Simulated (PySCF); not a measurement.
**Electronic absorption of chlorodiacetylene**

Chlorodiacetylene, C₄HCl.
Cartesian coordinates in Å at the PBE0-D3(BJ)/def2-SVP level; atoms count from 1:
```xyz
6
C4HCl angstrom
C     -1.9622    0.2629    0.3695
C     -0.7650    0.1025    0.2225
C      0.5826   -0.0776    0.0571
C      1.7804   -0.2394   -0.0893
Cl     3.3834   -0.4532   -0.2860
H     -3.0192    0.4049    0.4993
```

The calculation used TDDFT wB97X-D/def2-SVPD, vertical, gas phase, core orbitals frozen in the response (PySCF 2.14.0, density-fitted response routines).

Q: List the vertical singlet excitations with oscillator strengths and describe the spectrum.

A: 

```csv
state,E (eV),E (hartree),f,|μ| (D),symmetry,"main configurations (H = HOMO, L = LUMO)"
S1,4.61,0.1693,0.0000,0.00,–,H-1/H→L/L+1 (≥96%)
S2,4.79,0.1761,0.0000,0.00,–,H-1/H→L/L+1 (≥89%)
S3,4.79,0.1761,0.0000,0.00,–,H-1/H→L/L+1 (≥90%)
S4,6.89,0.2531,0.0000,0.01,–,H-1/H→L+2 (≥84%)
S5,6.89,0.2531,0.0000,0.02,–,H-1/H→L+2 (≥84%)
S6,7.08,0.2601,0.0000,0.00,–,H-3/H-2→L/L+1 (≥85%)
S7,7.35,0.2700,0.0000,0.00,–,H-3/H-2→L/L+1 (≥86%)
S8,7.35,0.2700,0.0000,0.00,–,H-3/H-2→L/L+1 (≥86%)
S9,7.48,0.2750,0.0033,0.34,Π,H-1/H→L+3 (≥84%)
S10,7.48,0.2750,0.0033,0.34,Π,H-1/H→L+3 (≥84%)
```

Triplets, Tamm–Dancoff:

```csv
state,E (eV),λ (nm),"main configurations (H = HOMO, L = LUMO)"
T1,3.78,327.7,H-1/H→L/L+1 (≥92%)
T2,4.22,293.6,H-1/H→L/L+1 (≥88%)
T3,4.22,293.6,H-1/H→L/L+1 (≥88%)
```

The lowest singlet lies at 4.61 eV (269 nm, ultraviolet) and is dark (f under 0.0005); its leading configuration is HOMO-1/HOMO→LUMO/LUMO+1 (≥96%). The strongest level in the table is S9/S10 at 7.48 eV (166 nm, f = 0.0067 summed). It is the last of those listed, so stronger ones may follow. S2/S3, S4/S5, S7/S8 and S9/S10 lie within about 0.01 eV of each other in each set; the point group C∞v has degenerate representations, and within a degenerate level the listed configurations can mix freely. Löwdin shares by element: HOMO (one of a set within 0.03 eV) carbon 82% (atoms not listed hold the other 18%); LUMO (one of a set within 0.03 eV) carbon 84% (atoms not listed hold the other 16%). The listed states span 2.88 eV, and the widest gap between neighbours is 2.10 eV (S3 to S4). Of the 10 states listed, none reaches f = 0.01 and 8 stay under 0.0005. Weighted by f, the mean energy of these states is 7.48 eV. The vertical ionisation energy (ΔSCF) is 9.59 eV, 2.11 eV above S10. Symmetry labels in C∞v follow from the direction of the transition dipole and are given only for states with f of 0.002 or more. Orbitals of the list HOMO-3 to LUMO+2 that lie within 0.01 eV of each other are written together with a slash and their weights summed (≥ marks a lower bound); for degenerate orbitals outside that list single weights are arbitrary. Only the lowest 10 singlets were computed, as vertical energies without vibronic structure.

The TDDFT wB97X-D/def2-SVPD run behind this (6 atoms in its input) took 32 s (wall time) on one thread (processor not recorded).
